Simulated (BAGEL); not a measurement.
# RI-MP2/def2-SVP (density fitting with qzvpp-jkfit) run of SClO2F (sulfuryl chloride fluoride)

Aim: the energy change on altering one bond length of SClO2F (sulfuryl chloride fluoride) at RI-MP2/def2-SVP (density fitting with qzvpp-jkfit), from 2 runs. 

The calculation is run with BAGEL 1.2.2.

### 1 Starting point

SClO2F has 5 atoms, charge 0, and is taken as a singlet. As SMILES, `O=S(=O)(F)Cl`. The coordinates come from a GFN2-xTB relaxation.

Bond lengths: O1–S2 1.409 Å, S2–O3 1.410 Å, S2–F4 1.624 Å, S2–Cl5 2.019 Å. Angles: O1–S2–O3 122.9°, O1–S2–F4 106.9°, O1–S2–Cl5 109.9°, O3–S2–F4 106.9°, O3–S2–Cl5 109.8°, F4–S2–Cl5 97.1°.

### 2 A single-point energy at RI-MP2/def2-SVP (density fitting with qzvpp-jkfit)

File input.json:

```json
{ "bagel": [

{
  "title": "molecule",
  "basis": "svp",
  "df_basis": "qzvpp-jkfit",
  "angstrom": true,
  "geometry": [
    { "atom": "O", "xyz": [      -0.106320,      -0.174430,       1.511240 ] },
    { "atom": "S", "xyz": [       0.117000,      -0.138330,       0.120060 ] },
    { "atom": "O", "xyz": [       1.169750,      -0.836360,      -0.505500 ] },
    { "atom": "F", "xyz": [      -1.260200,      -0.622100,      -0.592560 ] },
    { "atom": "Cl", "xyz": [       0.079760,       1.771230,      -0.533250 ] }
  ]
},

{
  "title": "hf"
},

{
  "title": "mp2",
  "ncore": 13
}

]}
```

Command:

```
BAGEL_NUM_THREADS=1 BAGEL input.json > input.out
```

The log of the run:

```text
* using 1 threads per process

  ===============================================================
  ===============================================================

  *** Geometry ***

  { "atom" : "O", "xyz" : [     -0.200916,     -0.329625,      2.855830 ] },
  { "atom" : "S", "xyz" : [      0.221098,     -0.261406,      0.226881 ] },
  { "atom" : "O", "xyz" : [      2.210507,     -1.580491,     -0.955257 ] },
  { "atom" : "F", "xyz" : [     -2.381433,     -1.175599,     -1.119776 ] },
  { "atom" : "Cl", "xyz" : [      0.150725,      3.347140,     -1.007696 ] },

  Number of auxiliary basis functions:      487

  Since a DF basis is specified, we compute 2- and 3-index integrals:
    o Being stored without compression. Storage requirement is 0.024 GB

  Number of basis functions:       78
  Number of electrons      :       58

    * METHOD: MOLECULE                             0.21

  *** RHF ***

  === Nuclear Repulsion ===
   339.6406195015

      * DIIS with orbital gradients will be used.

  === RHF iteration (svp) ===
      0      -1105.23693368          0.02852137           0.08
      1      -1105.38637733          0.02223021           0.07
      2      -1105.58897404          0.00118449           0.07
      3      -1105.58993088          0.00058046           0.07
      4      -1105.59015192          0.00011773           0.07
      5      -1105.59016863          0.00003059           0.07
      6      -1105.59017010          0.00001019           0.07
      7      -1105.59017023          0.00000310           0.07
      8      -1105.59017024          0.00000189           0.07
      9      -1105.59017024          0.00000055           0.07
     10      -1105.59017024          0.00000023           0.07
     11      -1105.59017024          0.00000009           0.07
     12      -1105.59017024          0.00000002           0.07
     13      -1105.59017024          0.00000001           0.07
     14      -1105.59017024          0.00000000           0.07
    * SCF iteration converged.

    * Permanent dipole moment:
           (    0.115778,    -0.731548,     0.312409) a.u.

    * METHOD: HF                                   1.22

  *** RHF ***

  === Nuclear Repulsion ===
   339.6406195015

      * DIIS with orbital gradients will be used.

  === RHF iteration (svp) ===
      0      -1105.59017024          0.00000000           0.07
    * SCF iteration converged.

    * Permanent dipole moment:
           (    0.115778,    -0.731548,     0.312409) a.u.

  === DF-MP2 calculation ===

    * freezing 13 orbitals
    * 3-index integral transformation done
    * assembly done

      MP2 correlation energy:   -0.8412083025      0.04

      MP2 total energy:       -1106.4313785473

    * METHOD: MP2                                  0.18

  ===============================================================
```

Wall time 1.8 s (1 thread of Arm Neoverse V1, shared host); peak memory 0.11 GiB.

### 3 The distorted shape at the same level

File input.json:

```json
{ "bagel": [

{
  "title": "molecule",
  "basis": "svp",
  "df_basis": "qzvpp-jkfit",
  "angstrom": true,
  "geometry": [
    { "atom": "O", "xyz": [       0.582248,       0.067444,       1.867533 ] },
    { "atom": "S", "xyz": [       0.805568,       0.103544,       0.476353 ] },
    { "atom": "O", "xyz": [       1.858318,      -0.594486,      -0.149207 ] },
    { "atom": "F", "xyz": [      -1.260200,      -0.622100,      -0.592560 ] },
    { "atom": "Cl", "xyz": [       0.768328,       2.013104,      -0.176957 ] }
  ]
},

{
  "title": "hf"
},

{
  "title": "mp2",
  "ncore": 13
}

]}
```

Command:

```
BAGEL_NUM_THREADS=1 BAGEL input.json > input.out
```

The log of the run:

```text
* using 1 threads per process

  ===============================================================
  ===============================================================

  *** Geometry ***

  { "atom" : "O", "xyz" : [      1.100289,      0.127451,      3.529126 ] },
  { "atom" : "S", "xyz" : [      1.522303,      0.195670,      0.900177 ] },
  { "atom" : "O", "xyz" : [      3.511712,     -1.123416,     -0.281960 ] },
  { "atom" : "F", "xyz" : [     -2.381433,     -1.175599,     -1.119776 ] },
  { "atom" : "Cl", "xyz" : [      1.451929,      3.804215,     -0.334400 ] },

  Number of auxiliary basis functions:      487

  Since a DF basis is specified, we compute 2- and 3-index integrals:
    o Being stored without compression. Storage requirement is 0.024 GB

  Number of basis functions:       78
  Number of electrons      :       58

    * METHOD: MOLECULE                             0.21

  *** RHF ***

  === Nuclear Repulsion ===
   311.6238537053

      * DIIS with orbital gradients will be used.

  === RHF iteration (svp) ===
      0      -1104.95448000          0.02968878           0.07
      1      -1104.87302524          0.03237161           0.07
      2      -1105.42302309          0.00436991           0.07
      3      -1105.43539288          0.00169412           0.07
      4      -1105.43746644          0.00032842           0.07
      5      -1105.43768849          0.00010283           0.07
      6      -1105.43770918          0.00004029           0.07
      7      -1105.43771299          0.00002010           0.07
      8      -1105.43771402          0.00001098           0.07
      9      -1105.43771413          0.00000605           0.07
     10      -1105.43771428          0.00000373           0.07
     11      -1105.43771432          0.00000193           0.07
     12      -1105.43771433          0.00000083           0.07
     13      -1105.43771434          0.00000039           0.07
     14      -1105.43771434          0.00000018           0.07
     15      -1105.43771434          0.00000010           0.07
     16      -1105.43771434          0.00000006           0.07
     17      -1105.43771434          0.00000003           0.07
     18      -1105.43771434          0.00000001           0.07
     19      -1105.43771434          0.00000001           0.07
    * SCF iteration converged.

    * Permanent dipole moment:
           (   -1.196043,    -1.392342,    -0.300042) a.u.

    * METHOD: HF                                   1.56

  *** RHF ***

  === Nuclear Repulsion ===
   311.6238537053

      * DIIS with orbital gradients will be used.

  === RHF iteration (svp) ===
      0      -1105.43771434          0.00000000           0.07
    * SCF iteration converged.

    * Permanent dipole moment:
           (   -1.196043,    -1.392341,    -0.300042) a.u.

  === DF-MP2 calculation ===

    * freezing 13 orbitals
    * 3-index integral transformation done
    * assembly done

      MP2 correlation energy:   -0.8881665728      0.04

      MP2 total energy:       -1106.3258809101

    * METHOD: MP2                                  0.19

  ===============================================================
```

Run time: 2.1 s. Hardware: 1 thread of Arm Neoverse V1, shared host; peak memory 0.11 GiB.

### 4 Results

At RI-MP2/def2-SVP (density fitting with qzvpp-jkfit), 13 core orbitals frozen:

| quantity | value |
| --- | --- |
| first shape: total energy | -1106.43138 Eh |
| first shape: correlation energy (13 core orbitals frozen) | -841.2 mEh |
| distorted shape: total energy | -1106.32588 Eh |
| distorted shape: correlation energy (13 core orbitals frozen) | -888.2 mEh |
| energy change with the S2–F4 bond stretched from 1.624 to 2.436 Å | 2.871 eV |

What this shows: One bond (distorted shape) is far stretched, which a spin-restricted single reference describes badly; perturbation theory on it can break down and give far too much correlation. With the S2–F4 bond stretched from 1.624 to 2.436 Å the energy rises by 2.87 eV (277 kJ/mol). The first shape isn't relaxed at this level, so the change isn't measured from a minimum. A restricted reference can't describe the breaking bond well at this length.
